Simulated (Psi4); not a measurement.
# M06-L/def2-TZVP run of HNO2 (nitrous acid)

What is the vertical singlet–triplet gap of HNO2 (nitrous acid) at M06-L/def2-TZVP? 

The calculation is run with Psi4 1.11.

## 1. The system as given

HNO2: 4 atoms, total charge 0, spin state singlet. As SMILES, `O=NO`. The shape is that of a PBE0-D4/def2-TZVP optimisation.

Bond lengths: O1–N2 1.162 Å, N2–O3 1.397 Å, O3–H4 0.967 Å. Angles: O1–N2–O3 111.2°, N2–O3–H4 102.9°.

## 2. Energy and forces at M06-L/def2-TZVP

job.py reads:

```python
import psi4

psi4.set_memory(2200000000)
psi4.set_num_threads(1)
psi4.core.set_output_file('psi4.out', False)

m = psi4.geometry("""
0 1
O      0.413650     0.047230     1.437260
N      0.320150    -0.419400     0.377370
O     -0.362650     0.434660    -0.492650
H     -0.371140    -0.062490    -1.321980
symmetry c1
no_reorient
no_com
""")

psi4.set_options({
    'basis': 'def2-TZVP',
    'puream': True,
    'e_convergence': 1e-09,
    'd_convergence': 1e-08,
    'scf_type': 'pk',
    'dft_radial_points': 99,
    'dft_spherical_points': 590,
})

e_tot = psi4.gradient("m06-l")
print('gradient / Eh bohr^-1')
print(e_tot.np.round(6))
```

Started as:

```console
python job.py
```

psi4.out:

```text
[...]
  Running in c1 symmetry.
[...]
  Nuclear repulsion =   70.553867106049779
[...]
  Multiplicity = 1
[...]
  Nalpha       = 12
  Nbeta        = 12
[...]
    Number of basis functions: 99
[...]
   @RKS iter   1:  -205.64456319178268   -2.39619e-01   6.20071e-03 ADIIS/DIIS
[...]
   @RKS iter  12:  -205.76635489619116   -1.70530e-13   2.77024e-09 DIIS
[...]
    Orbital Energies [Eh]
    ---------------------
    Doubly Occupied:
       1A    -19.039205     2A    -19.036131     3A    -14.347364
       4A     -1.200368     5A     -1.039653     6A     -0.658073
       7A     -0.534662     8A     -0.476835     9A     -0.473044
      10A     -0.380251    11A     -0.322903    12A     -0.240613
[...]
  @RKS Final Energy:  -205.76635489619116
   => Energetics <=
    Nuclear Repulsion Energy =             70.5538671060497791
    One-Electron Energy =                -421.3664579401911396
    Two-Electron Energy =                 169.4054335697256874
    DFT Exchange-Correlation Energy =     -24.3591976317754799
    Empirical Dispersion Energy =           0.0000000000000000
    VV10 Nonlocal Energy =                  0.0000000000000000
    Total Energy =                       -205.7663548961911602
[...]
 Multipole Moments:
 ------------------------------------------------------------------------------------
     Multipole            Electronic (a.u.)      Nuclear  (a.u.)        Total (a.u.)
 ------------------------------------------------------------------------------------
 L = 1.  Multiply by 2.5417464519 to convert [e a0] to [Debye]
 Dipole X            :         -4.4114950            4.3046260           -0.1068689
 Dipole Y            :         -1.8874605            1.6191740           -0.2682865
 Dipole Z            :        -17.5582615           16.7741351           -0.7841265
 Magnitude           :                                                    0.8356153
[...]
  -Total Gradient:
     Atom            X                  Y                   Z
    ------   -----------------  -----------------  -----------------
       1       -0.000947284354    -0.005232130975    -0.011550834308
       2       -0.007126660979     0.015493579541     0.001524763000
       3        0.008186748387    -0.011290938028     0.008737015415
       4       -0.000116006352     0.001034915670     0.001287256800
[...]
```

On the terminal:

```text
gradient / Eh bohr^-1
[[-0.000947 -0.005232 -0.011551]
 [-0.007127  0.015494  0.001525]
 [ 0.008187 -0.011291  0.008737]
 [-0.000116  0.001035  0.001287]]
```

Run time: 18 s. Hardware: 1 thread of AMD EPYC 9R45 (Zen 5), shared host; peak memory 1.1 GiB.

## 3. The triplet

hno2.xyz reads:

```xyz
4
HNO2
O      0.413650     0.047230     1.437260
N      0.320150    -0.419400     0.377370
O     -0.362650     0.434660    -0.492650
H     -0.371140    -0.062490    -1.321980
```

run.py reads:

```python
import numpy as np
from ase.calculators.psi4 import Psi4
from ase.io import read

mol = read('hno2.xyz')
calc = Psi4(atoms=mol, method='m06-l', basis='def2-TZVP', memory='2200MB', num_threads=1, charge=0, multiplicity=3, label='hno2', reference='uks')
calc.psi4.set_options({'puream': True, 'e_convergence': 1e-09, 'd_convergence': 1e-08, 'scf_type': 'pk', 'dft_radial_points': 99, 'dft_spherical_points': 590, 'maxiter': 100})
mol.calc = calc

forces = mol.get_forces()
print(f'energy: {mol.get_potential_energy():.6f} eV')
print('forces / eV A^-1')
print(np.round(forces, 5))
```

Started as:

```console
python run.py
```

hno2.dat:

```text
[...]
  Running in c1 symmetry.
[...]
  Nuclear repulsion =   70.553867106049779
[...]
  Multiplicity = 3
[...]
  Nalpha       = 13
  Nbeta        = 11
[...]
    Number of basis functions: 99
[...]
   @UKS iter   1:  -205.57866847160892   -1.73725e-01   5.28169e-03 DIIS/ADIIS
[...]
   @UKS iter  13:  -205.67251431641836   -7.95808e-13   3.16413e-09 DIIS
[...]
   @S^2 Observed:                2.008808262E+00
[...]
    Orbital Energies [Eh]
    ---------------------
    Alpha Occupied:
       1A    -19.054279     2A    -19.050120     3A    -14.302636
       4A     -1.210940     5A     -1.056703     6A     -0.676035
       7A     -0.554731     8A     -0.489589     9A     -0.488231
      10A     -0.403860    11A     -0.335766    12A     -0.285869
      13A     -0.137313
    Alpha Virtual:
      14A      0.031163    15A      0.093261    16A      0.231337
      17A      0.304811    18A      0.340722    19A      0.347752
      20A      0.355988    21A      0.430303    22A      0.448193
      23A      0.464994    24A      0.490216    25A      0.499861
[...]
  @UKS Final Energy:  -205.67251431641836
   => Energetics <=
    Nuclear Repulsion Energy =             70.5538671060497791
    One-Electron Energy =                -421.3910388923495702
    Two-Electron Energy =                 169.5705604660379322
    DFT Exchange-Correlation Energy =     -24.4059029961564917
    Empirical Dispersion Energy =           0.0000000000000000
    VV10 Nonlocal Energy =                  0.0000000000000000
    Total Energy =                       -205.6725143164183578
[...]
 Multipole Moments:
 ------------------------------------------------------------------------------------
     Multipole            Electronic (a.u.)      Nuclear  (a.u.)        Total (a.u.)
 ------------------------------------------------------------------------------------
 L = 1.  Multiply by 2.5417464519 to convert [e a0] to [Debye]
 Dipole X            :          0.3117174           -0.4475488           -0.1358314
 Dipole Y            :         -0.1607896           -0.0906441           -0.2514337
 Dipole Z            :          0.7665188           -1.6187798           -0.8522610
 Magnitude           :                                                    0.8988982
[...]
  -Total Gradient:
     Atom            X                  Y                   Z
    ------   -----------------  -----------------  -----------------
       1       -0.020265456804    -0.025596524938    -0.107946940995
       2        0.008357291546     0.029294226035     0.074723291252
       3        0.010756883044    -0.002288691437     0.031706500662
       4        0.001156660622    -0.001399291215     0.001550515523
[...]
```

Standard output:

```text
energy: -5596.634182 eV
forces / eV A^-1
[[ 1.04209  1.31623  5.55085]
 [-0.42975 -1.50637 -3.84243]
 [-0.55314  0.11769 -1.63041]
 [-0.05948  0.07195 -0.07973]]
```

It took 29 s on 1 thread of AMD EPYC 9R45 (Zen 5), shared host; peak memory 1.1 GiB.

## 4. What came out

Level: M06-L/def2-TZVP.

| quantity | value |
| --- | --- |
| singlet: total energy | -205.76635 Eh |
| singlet: dipole moment | 2.12 D |
| singlet: HOMO energy | -6.55 eV |
| singlet: LUMO energy | -2.98 eV |
| singlet: HOMO–LUMO gap | 3.56 eV |
| singlet: largest force on an atom | 0.880 eV/Å |
| triplet: total energy | -205.67251 Eh |
| triplet: dipole moment | 2.28 D |
| triplet: HOMO energy (highest over α and β) | -3.74 eV |
| triplet: ⟨S²⟩ | 2.009 |
| triplet: largest force on an atom | 5.799 eV/Å |
| vertical energy of the triplet above the singlet | 2.554 eV |

**Reading.** At this shape the triplet lies 2.55 eV (246 kJ/mol) above the singlet. The largest force (singlet) is 0.88 eV/Å: the shape isn't a stationary point for this species at this level.
